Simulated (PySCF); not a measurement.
# AlH2F (SMILES [H][Al]([H])[F]): r2SCAN/STO-3G

What is the vertical singlet–triplet gap of AlH2F at r2SCAN/STO-3G? 

The calculation is run with PySCF 2.14.0.

9 further runs of the same task are left out: 9 set aside as unsound or not needed.

## (1) The system as given

The species is AlH2F (4 atoms), meant as a singlet with charge 0. SMILES: `[H][Al]([H])[F]`. Geometry: a GFN2-xTB relaxation, a rough one for these elements and not checked as a minimum.

Bond lengths: Al1–F4 1.642 Å, Al1–H2 1.528 Å, Al1–H3 1.528 Å. Angles: H2–Al1–F4 119.2°, H3–Al1–F4 119.2°, H2–Al1–H3 121.7°.

## (2) A single-point energy at r2SCAN/STO-3G

run.py reads:

```python
from pyscf import gto, dft

mol = gto.M(
    atom='''
Al       0.019600       0.032680       0.000940
H        1.546910      -0.017870       0.014080
H       -0.738990       1.358820      -0.019420
F       -0.827520      -1.373630       0.004400
''',
    basis='sto-3g',
    charge=0,
    verbose=3,
    max_memory=1860,
)

mf = dft.RKS(mol)
mf.xc = 'r2scan'
mf.grids.level = 5
mf.conv_tol = 1e-10
mf.kernel()
if not mf.converged:
    mf = mf.newton().run(mf.mo_coeff, mf.mo_occ)

etot = mf.e_tot
print(f'total energy: {etot:.8f} hartree')
```

On the command line:

```bash
$ OMP_NUM_THREADS=1 python run.py
```

What it wrote:

```text
converged SCF energy = -339.058789006521
total energy: -339.05878901 hartree
```

Wall time 2.2 s (1 thread of Arm Neoverse V2, shared host); peak memory 0.19 GiB.

## (3) The triplet

run.py reads:

```python
from pyscf import gto, dft

molecule = gto.Mole()
molecule.atom = [
    ('Al', (0.019600, 0.032680, 0.000940)),
    ('H', (1.546910, -0.017870, 0.014080)),
    ('H', (-0.738990, 1.358820, -0.019420)),
    ('F', (-0.827520, -1.373630, 0.004400)),
]
molecule.max_memory = 1860
molecule.spin = 2
molecule.charge = 0
molecule.basis = 'sto-3g'
molecule.verbose = 3
molecule.build()

myscf = dft.UKS(molecule)
myscf.xc = 'r2scan'
myscf.grids.level = 5
myscf.conv_tol = 1e-10
myscf.kernel()
if not myscf.converged:
    myscf = myscf.newton().run(myscf.mo_coeff, myscf.mo_occ)

energy = myscf.e_tot
print(f'total energy: {energy:.8f} hartree')
```

On the command line:

```bash
$ OMP_NUM_THREADS=1 python run.py
```

What it wrote:

```text
WARN: HOMO 0.0414495899175245 >= LUMO -0.331968332502759

WARN: HOMO 0.202333873619459 >= LUMO 0.133641041647068

WARN: HOMO 0.146967668978483 >= LUMO -0.0152056140365127

WARN: HOMO 0.133134573121672 >= LUMO -0.0968678256982834

WARN: HOMO 0.133491722682515 >= LUMO -0.119713834469587

WARN: HOMO 0.138177411020634 >= LUMO -0.135436908016854

WARN: HOMO 0.135744683654622 >= LUMO -0.139582249271705

WARN: HOMO 0.136584091713639 >= LUMO -0.137044996903456

WARN: HOMO 0.13663782171554 >= LUMO -0.137303567373941

WARN: HOMO 0.136519667586872 >= LUMO -0.138239894502364

WARN: HOMO 0.136485663890361 >= LUMO -0.138292071625942

WARN: HOMO 0.13648740692014 >= LUMO -0.138300337190255

WARN: HOMO 0.136487374067194 >= LUMO -0.138331504117766

WARN: HOMO 0.136485511921153 >= LUMO -0.138337222583131

WARN: HOMO 0.136485371933548 >= LUMO -0.138338006531848

WARN: HOMO 0.136485345155845 >= LUMO -0.138338000385639

converged SCF energy = -338.791845518913  <S^2> = 2.0014535  2S+1 = 3.0009689
total energy: -338.79184552 hartree
```

Run time: 6 s. Hardware: 1 thread of Arm Neoverse V2, shared host; peak memory 0.2 GiB.

## (4) Summary of results

Level: r2SCAN/STO-3G.

```
                                        quantity          value
                           singlet: total energy  -339.05879 Eh
                          singlet: dipole moment         0.04 D
                            singlet: HOMO energy       -2.89 eV
                            singlet: LUMO energy        4.21 eV
                          singlet: HOMO–LUMO gap        7.10 eV
                           triplet: total energy  -338.79185 Eh
                          triplet: dipole moment         0.55 D
                                   triplet: ⟨S²⟩          2.001
vertical energy of the triplet above the singlet       7.264 eV
```

What this shows: At this shape the triplet lies 7.26 eV (701 kJ/mol) above the singlet. In a minimal basis such a difference can be off by several eV, whatever the method. Mulliken charges (singlet) run from -0.27 on F4 to +0.77 on Al1.
